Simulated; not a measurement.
A nudged elastic band was laid between two geometries of C$_{3}$H$_{4}$F (8 atoms, charge 0, multiplicity 2).

Method: UKS LDA/STO-3G.

```
movable images  : 7
climbing image  : yes
spring          : 5.0 eV/Å²
optimiser       : quadratic models (default)
start path      : through a guess of the saddle point
force threshold : 0.05 eV/Å
iteration limit : 60
end points      : relaxed
```

Image 0:

```xyz
8
Properties=species:S:1:pos:R:3
C -0.180 1.403 -0.692
C -0.180 0.095 -0.548
C 0.315 -0.611 0.742
F -0.735 -1.246 1.409
H -0.477 2.102 -1.492
H -0.555 -0.595 -1.330
H 0.802 0.155 1.400
H 1.102 -1.360 0.455
```

Image 8:

```xyz
8
Properties=species:S:1:pos:R:3
C 0.439 0.925 -0.763
C -0.374 -0.081 -0.279
C -0.103 -0.813 0.894
F -0.924 -1.793 1.332
H 0.188 1.468 -1.681
H -1.292 -0.346 -0.829
H 0.799 -0.624 1.511
H 1.360 1.208 -0.240
```

Task: Which bonds break or form, and what moves?

Result: Bonds broken: C3–H8. Bonds formed: C1–H8.

Task: Give the energies along the band, and the barrier.

Result: The forces met the threshold. The highest image is number 5 of 0 to 8, 1.10 eV above the first end and 3.08 eV above the last; the last end lies 1.99 eV below the first. The profile has 2 maxima (images 2, 5) with wells between them (image 3): this band takes more than one step, which may be the mechanism or a detour left from its start path. Neighbouring images differ by up to 2.1 eV, so the band resolves the path poorly. A vibrational analysis at the climbing image gives one clearly imaginary mode, 1783i cm⁻¹: a first-order saddle point. Limits of this set-up: minimal basis.

```tsv
image	path coordinate (Å)	energy (eV)	C3–H8 (Å)	C1–H8 (Å)
0	0.00	0.00	1.12	3.25
1	0.75	0.03	1.13	3.06
2	1.51	0.07	1.12	2.86
3	2.26	0.04	1.12	2.70
4	3.02	0.14	1.12	2.28
5	3.77	1.10	1.33	1.46
6	4.63	-0.96	2.33	1.10
7	5.48	-1.62	2.58	1.10
8	6.34	-1.99	2.74	1.10
```

Task: What is the geometry of the highest image?

Result: 
```xyz
8
Properties=species:S:1:pos:R:3:forces:R:3
C 0.387 0.777 -0.904 -0.04 0.00 -0.02
C -0.610 0.028 -0.416 -0.02 -0.03 0.02
C 0.151 -0.518 0.796 0.02 0.00 0.01
F 0.369 -1.866 0.915 0.01 0.01 -0.01
H 0.460 1.476 -1.761 0.03 0.00 0.01
H -1.654 -0.139 -0.718 0.01 0.02 -0.01
H -0.111 -0.049 1.781 -0.01 0.00 0.01
H 1.100 0.233 0.250 0.00 -0.01 -0.01
```

The band took 15 iterations and about 90 core-seconds.

Run time: 92 s on 1 thread of Arm Neoverse V2, on a shared host, peak memory 0.087 GiB.
